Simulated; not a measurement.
Born–Oppenheimer molecular dynamics of BFH3N (6 atoms, charge 0, multiplicity 1). It starts from a relaxed structure.

Level of theory: RKS PBE0-D4/6-31G* in the program.

```
ensemble                      : NVE (velocity Verlet)
time step                     : 1 fs
steps asked                   : 250
starting velocities drawn for : 1000 K
seed                          : 387873
```

Frames 2 fs apart, positions in Å, forces in eV/Å.

Velocities at 30.0 fs (Å/ps):

```
B -3.51 -2.65 4.87
H 2.98 18.38 -22.87
F 6.09 1.17 -0.34
N -1.74 -0.42 -2.42
H -28.53 -17.67 17.67
H -27.47 11.61 -7.16
```

```xyz
6
Properties=species:S:1:pos:R:3:forces:R:3 time_fs=30.0 energy_less_start_eV=0.297 T=461
B -0.045 -0.007 0.009 -1.96 -1.35 0.42
H -0.021 -0.574 1.176 0.16 1.04 -1.65
F 1.005 0.457 -0.629 1.21 0.42 0.16
N -1.252 0.009 -0.752 2.16 -0.37 2.65
H -2.083 -0.374 -0.429 -1.67 -0.78 0.85
H -1.332 0.357 -1.644 0.10 1.04 -2.44
6
Properties=species:S:1:pos:R:3:forces:R:3 time_fs=32.0 energy_less_start_eV=0.147 T=733
B -0.055 -0.014 0.019 -1.04 -0.09 -1.77
H -0.012 -0.520 1.105 0.12 0.20 -0.01
F 1.018 0.460 -0.630 0.33 0.06 0.59
N -1.254 0.007 -0.753 -1.57 -0.83 1.16
H -2.153 -0.415 -0.385 1.71 0.84 -0.60
H -1.383 0.395 -1.692 0.45 -0.19 0.62
6
Properties=species:S:1:pos:R:3:forces:R:3 time_fs=34.0 energy_less_start_eV=0.374 T=330
B -0.069 -0.021 0.022 -0.16 1.48 -4.56
H 0.001 -0.460 1.036 0.15 -1.00 2.53
F 1.032 0.463 -0.629 -0.48 -0.24 0.87
N -1.260 0.004 -0.751 -2.32 -0.40 -0.13
H -2.165 -0.427 -0.361 2.08 1.08 -0.89
H -1.418 0.428 -1.722 0.72 -0.92 2.18
6
Properties=species:S:1:pos:R:3:forces:R:3 time_fs=36.0 energy_less_start_eV=0.167 T=690
B -0.083 -0.024 0.010 0.78 1.45 -3.70
H 0.020 -0.434 1.055 0.00 -0.76 1.83
F 1.045 0.465 -0.626 -1.07 -0.43 0.91
N -1.272 -0.001 -0.750 0.22 0.25 -0.07
H -2.104 -0.402 -0.368 -0.46 -0.10 0.16
H -1.427 0.428 -1.674 0.52 -0.41 0.87
6
Properties=species:S:1:pos:R:3:forces:R:3 time_fs=38.0 energy_less_start_eV=0.260 T=542
B -0.095 -0.021 -0.015 1.84 0.55 -0.45
H 0.039 -0.435 1.139 -0.35 0.16 -0.83
F 1.055 0.466 -0.622 -1.44 -0.52 0.78
N -1.282 -0.006 -0.748 3.08 0.01 1.55
H -2.063 -0.382 -0.368 -3.03 -1.32 1.39
H -1.416 0.416 -1.600 -0.10 1.12 -2.44
6
Properties=species:S:1:pos:R:3:forces:R:3 time_fs=40.0 energy_less_start_eV=0.233 T=569
B -0.100 -0.017 -0.042 2.53 0.06 1.66
H 0.044 -0.432 1.196 -0.50 0.49 -2.04
F 1.063 0.467 -0.616 -1.52 -0.48 0.52
N -1.286 -0.010 -0.742 -0.42 -0.78 1.39
H -2.120 -0.403 -0.323 0.09 0.21 -0.21
H -1.408 0.440 -1.605 -0.18 0.50 -1.32
6
Properties=species:S:1:pos:R:3:forces:R:3 time_fs=42.0 energy_less_start_eV=0.343 T=384
B -0.096 -0.012 -0.063 2.38 -0.11 2.38
H 0.031 -0.412 1.177 -0.41 0.40 -1.95
F 1.068 0.466 -0.609 -1.31 -0.34 0.17
N -1.290 -0.017 -0.733 -2.68 0.05 -0.98
H -2.178 -0.419 -0.283 2.02 1.10 -1.21
H -1.406 0.481 -1.659 0.00 -1.09 1.60
6
Properties=species:S:1:pos:R:3:forces:R:3 time_fs=44.0 energy_less_start_eV=0.169 T=697
B -0.084 -0.008 -0.076 1.14 0.00 1.50
H 0.003 -0.377 1.087 -0.15 -0.09 -0.53
F 1.070 0.465 -0.602 -0.84 -0.11 -0.25
N -1.302 -0.023 -0.726 -1.12 0.82 -1.81
H -2.165 -0.396 -0.287 1.08 0.63 -0.70
H -1.405 0.484 -1.657 -0.12 -1.25 1.79
6
Properties=species:S:1:pos:R:3:forces:R:3 time_fs=46.0 energy_less_start_eV=0.249 T=543
B -0.068 -0.003 -0.084 -0.62 0.43 -0.88
H -0.031 -0.347 0.981 0.18 -0.97 2.25
F 1.071 0.464 -0.595 -0.19 0.16 -0.67
N -1.315 -0.027 -0.724 3.27 1.06 -1.02
H -2.118 -0.352 -0.313 -2.20 -0.83 1.14
H -1.409 0.444 -1.594 -0.44 0.15 -0.82
6
Properties=species:S:1:pos:R:3:forces:R:3 time_fs=48.0 energy_less_start_eV=0.370 T=327
B -0.055 0.003 -0.095 -1.88 0.16 -0.94
H -0.058 -0.352 0.955 0.31 -1.09 2.71
F 1.071 0.462 -0.590 0.50 0.44 -1.00
N -1.321 -0.028 -0.724 3.06 -0.23 1.31
H -2.143 -0.334 -0.302 -1.32 -0.56 0.91
H -1.430 0.409 -1.564 -0.67 1.28 -2.98
6
Properties=species:S:1:pos:R:3:forces:R:3 time_fs=50.0 energy_less_start_eV=0.213 T=605
B -0.047 0.009 -0.108 -2.41 -0.99 1.90
H -0.073 -0.395 1.024 0.36 -0.12 0.07
F 1.072 0.462 -0.586 0.96 0.61 -1.18
N -1.319 -0.030 -0.722 -0.65 0.34 -0.50
H -2.213 -0.337 -0.259 1.83 0.50 -0.63
H -1.474 0.414 -1.630 -0.08 -0.34 0.34
6
Properties=species:S:1:pos:R:3:forces:R:3 time_fs=52.0 energy_less_start_eV=0.417 T=244
B -0.048 0.012 -0.115 -2.17 -1.53 3.30
H -0.076 -0.445 1.100 0.32 0.55 -1.56
F 1.075 0.463 -0.585 0.86 0.55 -1.07
N -1.318 -0.030 -0.721 -1.70 0.99 -2.08
H -2.221 -0.322 -0.236 2.19 0.54 -0.82
H -1.521 0.410 -1.689 0.50 -1.11 2.25
```

Of the whole run (250 fs, mean temperature of the second half 497 K): The conserved energy wandered by up to 5.4 meV per atom (net 0.9 meV per atom), which is poor conservation. The temperature averaged 0.50 of the 1000 K drawn at the start: a run that starts near a minimum puts about half its kinetic energy into the potential. A run of 0.25 ps of so small a system gives no equilibrium averages.

The run took 3.3 min on 1 thread of Intel(R) Xeon(R) Platinum 8488C (Sapphire Rapids) (shared host), peak memory 0.11 GiB.
